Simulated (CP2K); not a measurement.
# C2H8N2 (1,1-dimethylhydrazine) at PM3

Aim: the vertical electron affinity of C2H8N2 (1,1-dimethylhydrazine) at PM3, from 2 runs. Input form: an ASE script.

The results are computed with CP2K 2026.2.

2 further runs of the same task are left out: 2 set aside as unsound or not needed.

## Step 1: The molecule

C2H8N2 has 12 atoms, charge 0, and is taken as a singlet. SMILES: `CN(C)N`. Geometry: relaxed at GFN2-xTB. This is a higher conformer, about 14 kJ/mol above the lowest found by a separate search.

Bond lengths: C1–N2 1.451 Å, N2–C3 1.451 Å, N2–N4 1.465 Å, C1–H5 1.090 Å, C1–H6 1.098 Å, C1–H7 1.088 Å, C3–H8 1.087 Å, C3–H9 1.089 Å, C3–H10 1.097 Å, N4–H11 1.019 Å, N4–H12 1.019 Å. Some angles: C1–N2–C3 111.1°, C1–N2–N4 108.0°, C3–N2–N4 107.9°, N2–C1–H5 108.9°, N2–C1–H6 112.6°, N2–C1–H7 108.4°, N2–C3–H8 108.4°, N2–C3–H9 108.8°, N2–C3–H10 112.6°, N2–N4–H11 105.9°.

## Step 2: Energy and forces at PM3

File molecule.xyz:

```xyz
12

C     -0.559980     1.035540    -0.588440
N      0.247790    -0.145530    -0.350120
C      0.952000    -0.051040     0.915020
N     -0.649160    -1.302250    -0.280620
H     -1.054000     0.936700    -1.554780
H     -1.323210     1.188190     0.185890
H      0.098440     1.901060    -0.619870
H      1.632130     0.796120     0.866120
H      1.533970    -0.959730     1.062520
H      0.273330     0.076160     1.767920
H     -1.107430    -1.355780    -1.188670
H     -0.043870    -2.119440    -0.214950
```

File cp2k_ase.py:

```python
import numpy as np
from ase.io import read
from ase.calculators.cp2k import CP2K

atoms = read("molecule.xyz")
atoms.set_cell([19.0, 20.0, 19.3])
atoms.center()
inp = """
&FORCE_EVAL
 METHOD Quickstep
 &DFT
  ! Quickstep
  &QS
   METHOD PM3
   EPS_DEFAULT 1.0E-10
   &SE
    &COULOMB
     CUTOFF [angstrom] 50
     RC_RANGE [angstrom] 0
    &END COULOMB
    &EXCHANGE
     CUTOFF [angstrom] 50
     RC_RANGE [angstrom] 0
    &END EXCHANGE
   &END SE
  &END QS
  ! cluster boundary conditions
  &POISSON
   PERIODIC NONE
   POISSON_SOLVER ANALYTIC
  &END POISSON
  &SCF
   SCF_GUESS ATOMIC
   EPS_SCF 1.0E-07
   MAX_SCF 150
   ADDED_MOS 2
   &DIAGONALIZATION
    ALGORITHM STANDARD
   &END DIAGONALIZATION
   &MIXING
    METHOD DIRECT_P_MIXING
    ALPHA 0.4
   &END MIXING
  &END SCF
  ! extra output
  &PRINT
   &MOMENTS
    PERIODIC F
    REFERENCE COM
    MAX_MOMENT 1
   &END MOMENTS
   &MO ON
    ENERGIES T
    OCCUPATION_NUMBERS T
    NDIGITS 6
    &EACH
     QS_SCF 0
    &END EACH
    ADD_LAST NUMERIC
   &END MO
   &HIRSHFELD OFF
   &END HIRSHFELD
  &END PRINT
 &END DFT
 &SUBSYS
 &END SUBSYS
&END FORCE_EVAL
"""
calc = CP2K(command="cp2k.psmp -s", label="job", inp=inp, basis_set=None, basis_set_file=None, potential_file=None, pseudo_potential=None, xc=None, cutoff=None, max_scf=None, charge=None, uks=False,
            force_eval_method=None, print_level="LOW", poisson_solver=None, stress_tensor=False)
atoms.calc = calc
print("E / eV:", round(atoms.get_potential_energy(), 6))
forces = atoms.get_forces()
print(np.array2string(forces, precision=5, suppress_small=True))
print("largest force / (eV/A): %.4f" % np.linalg.norm(forces, axis=1).max())
```

Command:

```sh
$ OMP_NUM_THREADS=1 python cp2k_ase.py
```

The log of the run:

```text
E / eV: -684.177866
[[-0.62913  1.01301 -0.27199]
 [-0.27237 -1.14191 -0.53789]
 [ 0.65184  0.06479  0.99079]
 [ 0.08824 -1.33469 -1.10364]
 [-0.17267  0.12376 -0.29952]
 [-0.14501  0.19768  0.04359]
 [ 0.12484  0.33399 -0.03402]
 [ 0.25596  0.25692  0.07645]
 [ 0.28952 -0.21713  0.15897]
 [ 0.0355   0.06194  0.24387]
 [ 0.23549  0.05788  0.68037]
 [-0.46221  0.58377  0.05301]]
largest force / (eV/A): 1.7341
```

job.out:

```text
CP2K| version string:                                       CP2K version 2026.2
 CP2K| Input file name                                                   job.inp

[... 16 lines left out ...]
 *** WARNING in qs_kind_types.F:2264 :: Information provided in the input ***
[... 5 lines left out ...]
 *** WARNING in qs_kind_types.F:2264 :: Information provided in the input ***
[... 78 lines left out ...]
  *** SCF run converged in    20 steps ***
[... 9 lines left out ...]
  Heat of formation [kcal/mol]:                                18.26872934355309
[... 14 lines left out ...]
 SE_DIPOLE| Moment [a.u.]          -0.04666427      -0.06334778       0.03528541
[... 1 line left out ...]
 SE_DIPOLE| Derivative [a.u.]       0.00000000       0.00000000       0.00000000
[... 27 lines left out ...]
 -------------------------------------------------------------------------------
```

It took 2 s on 1 thread of Intel Xeon Platinum 8259CL at 2.50GHz (Skylake/Cascade Lake), shared host; peak memory 0.18 GiB.

## Step 3: The doublet anion at the same level

molecule.xyz is that of step 2.

File job.py:

```python
import numpy as np
from ase.io import read
from ase.calculators.cp2k import CP2K

atoms = read("molecule.xyz")
atoms.set_cell([19.0, 20.0, 19.3])
atoms.center()
inp = """
&FORCE_EVAL
   METHOD QUICKSTEP
   &DFT
      CHARGE -1
      MULTIPLICITY 2
      UKS T
      &QS
         METHOD PM3
         EPS_DEFAULT 1.0E-10
         &SE
            &COULOMB
               CUTOFF [angstrom] 50
               RC_RANGE [angstrom] 0
            &END COULOMB
            &EXCHANGE
               CUTOFF [angstrom] 50
               RC_RANGE [angstrom] 0
            &END EXCHANGE
         &END SE
      &END QS
      &POISSON
         PERIODIC NONE
         POISSON_SOLVER ANALYTIC
      &END POISSON
      &SCF
         SCF_GUESS ATOMIC
         EPS_SCF 1.0E-07
         MAX_SCF 80
         ADDED_MOS 4
         &DIAGONALIZATION
            ALGORITHM STANDARD
         &END DIAGONALIZATION
         &MIXING
            METHOD DIRECT_P_MIXING
            ALPHA 0.4
         &END MIXING
      &END SCF
      &PRINT
         &MOMENTS
            PERIODIC F
            REFERENCE COM
            MAX_MOMENT 1
         &END MOMENTS
         &MO ON
            ENERGIES T
            OCCUPATION_NUMBERS T
            NDIGITS 6
            &EACH
               QS_SCF 0
            &END EACH
            ADD_LAST NUMERIC
         &END MO
         &HIRSHFELD OFF
         &END HIRSHFELD
      &END PRINT
   &END DFT
   &SUBSYS
   &END SUBSYS
&END FORCE_EVAL
"""
cp2k = CP2K(command="cp2k.psmp -s", label="mol", inp=inp, basis_set=None, basis_set_file=None, potential_file=None, pseudo_potential=None, xc=None, cutoff=None, max_scf=None, charge=None, uks=False,
            force_eval_method=None, print_level="LOW", poisson_solver=None, stress_tensor=False)
atoms.calc = cp2k
print("E / eV:", round(atoms.get_potential_energy(), 6))
forces = atoms.get_forces()
print(np.array2string(forces, precision=5, suppress_small=True))
print("largest force / (eV/A): %.4f" % np.linalg.norm(forces, axis=1).max())
```

Command:

```sh
$ OMP_NUM_THREADS=1 python job.py
```

The log of the run:

```text
E / eV: -681.870563
[[ 0.03878  1.28388 -0.63208]
 [ 0.21704  1.04869  0.57258]
 [ 1.22579  0.39396  0.54575]
 [-0.74788 -3.30285 -1.69787]
 [-0.26479  0.16349 -0.29211]
 [-0.15602  0.22126  0.05188]
 [-0.01135  0.72061 -0.03405]
 [ 0.45642  0.40614  0.4068 ]
 [ 0.28469 -0.23577  0.2469 ]
 [ 0.04162  0.07704  0.27031]
 [-0.5178  -0.4125   0.29556]
 [-0.5665  -0.36394  0.26633]]
largest force / (eV/A): 3.7883
```

mol.out:

```text
CP2K| version string:                                       CP2K version 2026.2
 CP2K| Input file name                                                   mol.inp

[... 16 lines left out ...]
 *** WARNING in qs_kind_types.F:2264 :: Information provided in the input ***
[... 5 lines left out ...]
 *** WARNING in qs_kind_types.F:2264 :: Information provided in the input ***
[... 109 lines left out ...]
  *** SCF run converged in    43 steps ***
[... 9 lines left out ...]
  Heat of formation [kcal/mol]:                                71.47641164375150
[... 26 lines left out ...]
 SE_DIPOLE| Moment [a.u.]          -0.21888986      -0.64134475      -0.22393639
[... 1 line left out ...]
 SE_DIPOLE| Derivative [a.u.]       0.00000000       0.00000000       0.00000000
[... 27 lines left out ...]
 -------------------------------------------------------------------------------
```

Wall time 2.4 s (1 thread of Intel Xeon Platinum 8259CL at 2.50GHz (Skylake/Cascade Lake), shared host); peak memory 0.18 GiB.

## Step 4: Outcome

Level: PM3.

| quantity | value |
| --- | --- |
| singlet C2H8N2: total energy | -25.14308 Eh |
| singlet C2H8N2: dipole moment | 0.22 D |
| singlet C2H8N2: HOMO energy | -9.01 eV |
| singlet C2H8N2: LUMO energy | 2.59 eV |
| singlet C2H8N2: HOMO–LUMO gap | 11.60 eV |
| singlet C2H8N2: heat of formation | 18.3 kcal/mol |
| doublet anion: total energy | -25.05828 Eh |
| doublet anion: HOMO energy (highest over α and β) | 2.01 eV |
| doublet anion: LUMO energy (lowest over α and β) | 9.50 eV |
| doublet anion: heat of formation | 71.5 kcal/mol |
| vertical electron affinity (to the doublet anion) | -2.307 eV |

In words: The anion lies 2.31 eV (53 kcal/mol) above the neutral: the electron isn't bound at this level. The HOMO (doublet anion) lies at positive energy, 2.01 eV: the electron is unbound at this level or held by a compact basis; values depend on the basis.
